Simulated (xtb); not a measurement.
xtb input:

```bash
xtb mol.xyz --gfn 2 --ohess tight --chrg -1 --uhf 1
```
mol.xyz:
```
2

N      0.55303624     0.03320796    -0.01115951
N     -0.52682394     0.00916989    -0.01383249
```

Q: Predict the final energy.

A: -5.88095 Eh (GFN2-xTB).
